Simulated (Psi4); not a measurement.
# CH2N2 (methanediimine): PBE/6-311G(d,p) (sweep point 6)

What is the vertical ionisation energy of CH2N2 (methanediimine) at PBE/6-311G** (sweep point 6)? 

The results are computed with Psi4 1.11.

### 1 Starting point

CH2N2 has 5 atoms, charge 0, and is taken as a singlet. SMILES: `N=C=N`. The shape is that of a PBE0-D4/def2-TZVP optimisation.

Bond lengths: N1–C2 1.217 Å, C2–N3 1.217 Å, N1–H4 1.010 Å, N3–H5 1.010 Å. Angles: N1–C2–N3 171.2°, C2–N1–H4 119.5°, C2–N3–H5 119.5°.

### 2 The energy at PBE/6-311G(d,p) (sweep point 6)

Contents of calc.inp:

```
memory 1600 mb

molecule mol {
  N     -2.31115395    -0.37246502    -0.06612152
  C     -0.01528788    -0.26384356    -0.14297668
  N      2.26260688    -0.46464586    -0.38733716
  H     -3.34092240     1.17644900    -0.49537281
  H      3.40477625    -0.07547566     1.09180817
  units au
  symmetry c1
}

set basis 6-311G**
set puream true
set scf_type pk
set dft_radial_points 99
set dft_spherical_points 590

E, wfn = energy("pbe", return_wfn=True)
```

The run is started by

```bash
psi4 -n 1 calc.inp calc.out
```

calc.out:

```text
[...]
  Running in c1 symmetry.
[...]
  Nuclear repulsion =   60.379960346699470
[...]
  Multiplicity = 1
[...]
  Nalpha       = 11
  Nbeta        = 11
[...]
    Number of basis functions: 66
[...]
   @RKS iter   1:  -148.32209004651835   -4.96821e-02   1.37432e-02 DIIS/ADIIS
[...]
   @RKS iter   9:  -148.65558622791761   -2.16563e-07   3.11472e-07 DIIS
[...]
    Orbital Energies [Eh]
    ---------------------
    Doubly Occupied:
       1A    -13.982405     2A    -13.982395     3A     -9.965149
       4A     -0.879271     5A     -0.820624     6A     -0.538782
       7A     -0.496613     8A     -0.365072     9A     -0.357437
      10A     -0.246660    11A     -0.245752
[...]
  @RKS Final Energy:  -148.65558622791761
   => Energetics <=
    Nuclear Repulsion Energy =             60.3799603466994697
    One-Electron Energy =                -320.1433630319384065
    Two-Electron Energy =                 130.9212458451211489
    DFT Exchange-Correlation Energy =     -19.8134293877998253
    Empirical Dispersion Energy =           0.0000000000000000
    VV10 Nonlocal Energy =                  0.0000000000000000
    Total Energy =                       -148.6555862279176097
[...]
 Multipole Moments:
 ------------------------------------------------------------------------------------
     Multipole            Electronic (a.u.)      Nuclear  (a.u.)        Total (a.u.)
 ------------------------------------------------------------------------------------
 L = 1.  Multiply by 2.5417464519 to convert [e a0] to [Debye]
 Dipole X            :         -0.0093971            0.0505563            0.0411592
 Dipole Y            :         -0.1607039            0.8717852            0.7110812
 Dipole Z            :         -0.0871253            0.4722775            0.3851521
 Magnitude           :                                                    0.8097362
[...]
```

Wall time 9.6 s (1 thread of Intel Xeon at 2.70GHz, shared host); peak memory 0.72 GiB.

### 3 The doublet cation at the same level

Contents of calc.in:

```
memory 1600 mb

molecule mol {
  1 2
  N     -2.31115395    -0.37246502    -0.06612152
  C     -0.01528788    -0.26384356    -0.14297668
  N      2.26260688    -0.46464586    -0.38733716
  H     -3.34092240     1.17644900    -0.49537281
  H      3.40477625    -0.07547566     1.09180817
  units bohr
  symmetry c1
}

set basis 6-311G**
set reference uks
set puream true
set scf_type pk
set dft_radial_points 99
set dft_spherical_points 590
set maxiter 100

energy("pbe")
```

The run is started by

```bash
psi4 -i calc.in -o calc.out -n 1
```

calc.out:

```text
[...]
  Running in c1 symmetry.
[...]
  Nuclear repulsion =   60.379960346699470
[...]
  Multiplicity = 2
[...]
  Nalpha       = 11
  Nbeta        = 10
[...]
    Number of basis functions: 66
[...]
   @UKS iter   1:  -148.12858388839911    1.43824e-01   8.83815e-03 ADIIS/DIIS
[...]
   @UKS iter  20:  -148.26111950342252   -5.41681e-09   7.95493e-07 DIIS
[...]
   @S^2 Observed:                7.631863526E-01
[...]
    Orbital Energies [Eh]
    ---------------------
    Alpha Occupied:
       1A    -14.344110     2A    -14.344031     3A    -10.291226
       4A     -1.213004     5A     -1.159008     6A     -0.853663
       7A     -0.814992     8A     -0.697846     9A     -0.678828
      10A     -0.606257    11A     -0.565253
    Alpha Virtual:
      12A     -0.321042    13A     -0.304970    14A     -0.217779
      15A     -0.162770    16A     -0.068221    17A      0.085702
      18A      0.113739    19A      0.124168    20A      0.132552
      21A      0.140572    22A      0.171780    23A      0.265111
      24A      0.293673    25A      0.352081    26A      0.396759
[...]
  @UKS Final Energy:  -148.26111950342252
   => Energetics <=
    Nuclear Repulsion Energy =             60.3799603466994697
    One-Electron Energy =                -312.9598709559836607
    Two-Electron Energy =                 123.7797657111170793
    DFT Exchange-Correlation Energy =     -19.4609746052554122
    Empirical Dispersion Energy =           0.0000000000000000
    VV10 Nonlocal Energy =                  0.0000000000000000
    Total Energy =                       -148.2611195034225204
[...]
 Multipole Moments:
 ------------------------------------------------------------------------------------
     Multipole            Electronic (a.u.)      Nuclear  (a.u.)        Total (a.u.)
 ------------------------------------------------------------------------------------
 L = 1.  Multiply by 2.5417464519 to convert [e a0] to [Debye]
 Dipole X            :         -0.0080478            0.0505563            0.0425085
 Dipole Y            :         -0.0785852            0.8717852            0.7931999
 Dipole Z            :         -0.0385190            0.4722775            0.4337585
 Magnitude           :                                                    0.9050522
[...]
```

It took 21 s on 1 thread of Intel Xeon at 2.70GHz, shared host; peak memory 0.72 GiB.

### 4 What came out

At PBE/6-311G** (sweep point 6):

```
                                          quantity          value
                       singlet CH2N2: total energy  -148.65559 Eh
                      singlet CH2N2: dipole moment         2.06 D
                        singlet CH2N2: HOMO energy       -6.69 eV
                        singlet CH2N2: LUMO energy       -0.11 eV
                      singlet CH2N2: HOMO–LUMO gap        6.58 eV
                      doublet cation: total energy  -148.26112 Eh
doublet cation: HOMO energy (highest over α and β)      -14.99 eV
 doublet cation: LUMO energy (lowest over α and β)      -14.72 eV
                              doublet cation: ⟨S²⟩          0.763
vertical ionisation energy (to the doublet cation)      10.734 eV
```

The vertical ionisation energy comes to 10.73 eV (1036 kJ/mol). The negative HOMO energy of the first species, 6.69 eV, lies 4.05 eV below that difference.
